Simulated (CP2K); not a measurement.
**AM1 run of Si2H6O (disilanol)**

What is the vertical ionisation energy of Si2H6O (disilanol) at AM1? 

The results are computed with CP2K 2026.2.

6 further runs of the same task are left out: 1 that didn't finish, 5 set aside as unsound or not needed.

### 1 The structure to begin with

The species is Si2H6O (9 atoms), meant as a singlet with charge 0. SMILES: `O[SiH2][SiH3]`. The coordinates come from a PBE0-D4/def2-TZVP relaxation. This is one conformer, not always the lowest.

Bond lengths: O1–Si2 1.654 Å, Si2–Si3 2.347 Å, O1–H4 0.958 Å, Si2–H5 1.493 Å, Si2–H6 1.484 Å, Si3–H7 1.489 Å, Si3–H8 1.491 Å, Si3–H9 1.488 Å. Some angles: O1–Si2–Si3 112.4°, O1–Si2–H5 111.3°, O1–Si2–H6 105.5°, Si3–Si2–H5 108.5°, Si3–Si2–H6 110.6°, Si2–O1–H4 117.6°, Si2–Si3–H7 110.0°, Si2–Si3–H8 110.1°, Si2–Si3–H9 111.4°, H5–Si2–H6 108.5°.

### 2 A single-point energy at AM1

The input, molecule.inp:

```
&GLOBAL
   PROJECT molecule
   RUN_TYPE ENERGY
   PRINT_LEVEL MEDIUM
&END GLOBAL

&FORCE_EVAL
   METHOD Quickstep
   &DFT
      &QS
         METHOD AM1
         EPS_DEFAULT 1.0E-10
         &SE
            &COULOMB
               CUTOFF [angstrom] 50
               RC_RANGE [angstrom] 0
            &END COULOMB
            &EXCHANGE
               CUTOFF [angstrom] 50
               RC_RANGE [angstrom] 0
            &END EXCHANGE
         &END SE
      &END QS
      &POISSON
         PERIODIC NONE
         POISSON_SOLVER ANALYTIC
      &END POISSON
      &SCF
         SCF_GUESS ATOMIC
         EPS_SCF 1.0E-07
         MAX_SCF 50
         &OT
            MINIMIZER DIIS
            PRECONDITIONER FULL_ALL
         &END OT
         &OUTER_SCF
            EPS_SCF 1.0E-07
            MAX_SCF 5
         &END OUTER_SCF
      &END SCF
      &PRINT
         &MOMENTS
            PERIODIC F
            REFERENCE COM
            MAX_MOMENT 1
         &END MOMENTS
         &MO_CUBES
            NLUMO 1
            NHOMO -1
            WRITE_CUBE F
         &END MO_CUBES
         &HIRSHFELD OFF
         &END HIRSHFELD
      &END PRINT
   &END DFT
   &SUBSYS
      &CELL
         ABC 14 14.4 13.7
         PERIODIC NONE
      &END CELL
      &COORD
         O      5.382850     8.291400     5.892150
         Si     6.996650     8.184600     6.238250
         Si     7.536050     6.213100     7.392750
         H      4.995250     7.592900     5.363350
         H      7.822450     8.246000     4.996350
         H      7.303250     9.376700     7.067150
         H      9.004750     6.146700     7.628650
         H      7.138050     5.023300     6.587950
         H      6.835850     6.142400     8.703650
      &END COORD
   &END SUBSYS
&END FORCE_EVAL
```

Run with:

```
$ OMP_NUM_THREADS=1 cp2k.psmp -i molecule.inp -o molecule.out
```

The log of the run, shortened:

```text
CP2K| version string:                                       CP2K version 2026.2
[...]
 GLOBAL| Method name                                                        CP2K
[...]
 GLOBAL| Run type                                                         ENERGY
[...]
                             - Atoms:                                          9
[...]
                             - Spherical basis functions:                     18
[...]
 Number of electrons:                                                         20
[...]
     1 OT DIIS     0.15E+00    0.0     0.44972558       -17.4320319307 -1.74E+01
[...]
     7 OT DIIS     0.15E+00    0.0     0.00000006       -20.9488007812 -1.94E-12
  *** SCF run converged in     7 steps ***
  Core-core repulsion energy [eV]:                            888.33261717886228
  Core Hamiltonian energy [eV]:                              -894.11497203772501
  Two-electron integral energy [eV]:                        -1128.52700906412178
  Electronic energy [eV]:                                   -1458.37847656978579
  Total energy [eV]:                                         -570.04585939092362
  Atomic reference energy [eV]:                               568.02089653241887
  Heat of formation [kcal/mol]:                               -46.69675655614415
[...]
 SE_DIPOLE| Moment [Debye]         -0.22010382       0.53704890       0.88248202
 SE_DIPOLE| Derivative [a.u.]       0.00000000       0.00000000       0.00000000
 *** WARNING in qs_scf_post_se.F:140 :: Printing of MO cube files not ***
 *** implemented for Semi-Empirical method.                           ***
 ENERGY| Total FORCE_EVAL ( QS ) energy [hartree]            -20.948800781169279
[...]
```

Run time: 1.7 s. Hardware: 1 thread of Intel Xeon at 2.70GHz, shared host; peak memory 0.19 GiB.

### 3 The doublet cation, same level

The input, run.inp:

```
&FORCE_EVAL
  METHOD QS
  &DFT
    CHARGE 1
    MULTIPLICITY 2
    UNRESTRICTED_KOHN_SHAM T
    ! Quickstep
    &QS
      METHOD AM1
      EPS_DEFAULT 1.0E-10
      &SE
        &COULOMB
          CUTOFF [angstrom] 50
          RC_RANGE [angstrom] 0
        &END COULOMB
        &EXCHANGE
          CUTOFF [angstrom] 50
          RC_RANGE [angstrom] 0
        &END EXCHANGE
      &END SE
    &END QS
    ! no periodic images
    &POISSON
      PERIODIC NONE
      POISSON_SOLVER ANALYTIC
    &END POISSON
    &SCF
      SCF_GUESS ATOMIC
      EPS_SCF 1.0E-07
      MAX_SCF 50
      &OT
        MINIMIZER DIIS
        PRECONDITIONER FULL_ALL
      &END OT
      &OUTER_SCF
        EPS_SCF 1.0E-07
        MAX_SCF 5
      &END OUTER_SCF
    &END SCF
    &PRINT
      &MOMENTS
        PERIODIC F
        REFERENCE COM
        MAX_MOMENT 1
      &END MOMENTS
      &MO_CUBES
        NLUMO 1
        NHOMO -1
        WRITE_CUBE F
      &END MO_CUBES
      &HIRSHFELD OFF
      &END HIRSHFELD
    &END PRINT
  &END DFT
  &SUBSYS
    &CELL
      ABC 14 14.4 13.7
      PERIODIC NONE
    &END CELL
    &COORD
      O      5.382850     8.291400     5.892150
      Si     6.996650     8.184600     6.238250
      Si     7.536050     6.213100     7.392750
      H      4.995250     7.592900     5.363350
      H      7.822450     8.246000     4.996350
      H      7.303250     9.376700     7.067150
      H      9.004750     6.146700     7.628650
      H      7.138050     5.023300     6.587950
      H      6.835850     6.142400     8.703650
    &END COORD
  &END SUBSYS
&END FORCE_EVAL

&GLOBAL
  PROJECT run
  RUN_TYPE ENERGY
  PRINT_LEVEL MEDIUM
&END GLOBAL
```

Run with:

```
$ OMP_NUM_THREADS=1 cp2k.psmp run.inp > run.out
```

The log of the run, shortened:

```text
CP2K| version string:                                       CP2K version 2026.2
[...]
 GLOBAL| Method name                                                        CP2K
[...]
 GLOBAL| Run type                                                         ENERGY
[...]
                             - Atoms:                                          9
[...]
                             - Spherical basis functions:                     18
[...]
 Number of electrons:                                                         10
[...]
     1 OT DIIS     0.15E+00    0.0     0.23195218       -17.1269828346 -1.71E+01
[...]
    12 OT DIIS     0.15E+00    0.0     0.00000005       -20.5847094757 -3.14E-12
  *** SCF run converged in    12 steps ***
  Core-core repulsion energy [eV]:                            888.33261717886228
  Core Hamiltonian energy [eV]:                              -865.18436738693345
  Two-electron integral energy [eV]:                        -1166.57336181930282
  Electronic energy [eV]:                                   -1448.47104829658497
  Total energy [eV]:                                         -560.13843111772258
  Atomic reference energy [eV]:                               568.02089653241887
  Heat of formation [kcal/mol]:                               181.77398513081170
[...]
 SE_DIPOLE| Moment [Debye]         -0.69375615       0.85626647       1.03476648
 SE_DIPOLE| Derivative [a.u.]       0.00000000       0.00000000       0.00000000
 *** WARNING in qs_scf_post_se.F:140 :: Printing of MO cube files not ***
 *** implemented for Semi-Empirical method.                           ***
 ENERGY| Total FORCE_EVAL ( QS ) energy [hartree]            -20.584709475654364
[...]
```

It took 2 s on 1 thread of Intel Xeon at 2.70GHz, shared host; peak memory 0.19 GiB.

### 4 Outcome

Level: AM1.

| quantity | value |
| --- | --- |
| singlet Si2H6O: total energy | -20.94880 Eh |
| singlet Si2H6O: dipole moment | 1.06 D |
| singlet Si2H6O: heat of formation | -46.7 kcal/mol |
| doublet cation: total energy | -20.58471 Eh |
| doublet cation: heat of formation | 181.8 kcal/mol |
| vertical ionisation energy (to the doublet cation) | 9.907 eV |

**Reading.** Removing an electron at fixed nuclei costs 9.91 eV (228 kcal/mol).
